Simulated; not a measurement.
Breaking the C1–H3 bond in CHN (SMILES C#N) (multiplicity 1 held, fragments rigid). Energies count from the point at 1.067 Å.
Geometry at that point (charge 0, multiplicity 1):
```xyz
3

C      0.0000     0.0000    -0.4969
N      0.0000     0.0000     0.6493
H      0.0000     0.0000    -1.5636
```

Restricted levels (R-, RO-) in cc, def2 and unpolarised 6-31G sets keep to the state of the molecule at rest. U- levels take the lowest unrestricted solution at each point, which mixes spins at long bonds. Curves can end on different states.

Correlated levels freeze the cores.

Programs: an electronic-structure code (Gaussian orbitals). Values without a source in brackets are computed.

Energies in kJ/mol.

```json
[
 {"R (Å)": "0.853", "R-HF/cc-pVTZ": "128", "U-wB97X-V/cc-pVTZ": "135", "R-SCS-MP2/cc-pVTZ": "131", "U-SCS-MP2/cc-pVTZ": "131", "U-CCSD(T)/cc-pVTZ": "133"},
 {"R (Å)": "0.960", "R-HF/cc-pVTZ": "23", "U-wB97X-V/cc-pVTZ": "28", "R-SCS-MP2/cc-pVTZ": "25", "U-SCS-MP2/cc-pVTZ": "25", "U-CCSD(T)/cc-pVTZ": "26"},
 {"R (Å)": "1.067", "R-HF/cc-pVTZ": "0", "U-wB97X-V/cc-pVTZ": "0", "R-SCS-MP2/cc-pVTZ": "0", "U-SCS-MP2/cc-pVTZ": "0", "U-CCSD(T)/cc-pVTZ": "0"},
 {"R (Å)": "1.173", "R-HF/cc-pVTZ": "22", "U-wB97X-V/cc-pVTZ": "17", "R-SCS-MP2/cc-pVTZ": "19", "U-SCS-MP2/cc-pVTZ": "19", "U-CCSD(T)/cc-pVTZ": "18"},
 {"R (Å)": "1.280", "R-HF/cc-pVTZ": "70", "U-wB97X-V/cc-pVTZ": "59", "R-SCS-MP2/cc-pVTZ": "62", "U-SCS-MP2/cc-pVTZ": "62", "U-CCSD(T)/cc-pVTZ": "59"},
 {"R (Å)": "1.440", "R-HF/cc-pVTZ": "162", "U-wB97X-V/cc-pVTZ": "142", "R-SCS-MP2/cc-pVTZ": "145", "U-SCS-MP2/cc-pVTZ": "145", "U-CCSD(T)/cc-pVTZ": "139"},
 {"R (Å)": "1.600", "R-HF/cc-pVTZ": "261", "U-wB97X-V/cc-pVTZ": "232", "R-SCS-MP2/cc-pVTZ": "235", "U-SCS-MP2/cc-pVTZ": "235", "U-CCSD(T)/cc-pVTZ": "223"},
 {"R (Å)": "1.867", "R-HF/cc-pVTZ": "419", "U-wB97X-V/cc-pVTZ": "374", "R-SCS-MP2/cc-pVTZ": "371", "U-SCS-MP2/cc-pVTZ": "485", "U-CCSD(T)/cc-pVTZ": "358"},
 {"R (Å)": "2.133", "R-HF/cc-pVTZ": "554", "U-wB97X-V/cc-pVTZ": "480", "R-SCS-MP2/cc-pVTZ": "481", "U-SCS-MP2/cc-pVTZ": "578", "U-CCSD(T)/cc-pVTZ": "460"},
 {"R (Å)": "2.454", "R-HF/cc-pVTZ": "683", "U-wB97X-V/cc-pVTZ": "536", "R-SCS-MP2/cc-pVTZ": "575", "U-SCS-MP2/cc-pVTZ": "620", "U-CCSD(T)/cc-pVTZ": "526"},
 {"R (Å)": "2.880", "R-HF/cc-pVTZ": "811", "U-wB97X-V/cc-pVTZ": "562", "R-SCS-MP2/cc-pVTZ": "643", "U-SCS-MP2/cc-pVTZ": "636", "U-CCSD(T)/cc-pVTZ": "548"},
 {"R (Å)": "3.414", "R-HF/cc-pVTZ": "915", "U-wB97X-V/cc-pVTZ": "570", "R-SCS-MP2/cc-pVTZ": "659", "U-SCS-MP2/cc-pVTZ": "640", "U-CCSD(T)/cc-pVTZ": "553"}
]
```

Doubts at one or more of the structures used: a restricted determinant that unrestricted orbitals would lower (R-HF/cc-pVTZ, R-SCS-MP2/cc-pVTZ); a spin-contaminated determinant (U-wB97X-V/cc-pVTZ, U-SCS-MP2/cc-pVTZ, U-CCSD(T)/cc-pVTZ); T1 above 0.05 (U-CCSD(T)/cc-pVTZ); the program's own flag: large difference (U-CCSD(T)/cc-pVTZ).

The program is a code for electronic structure.
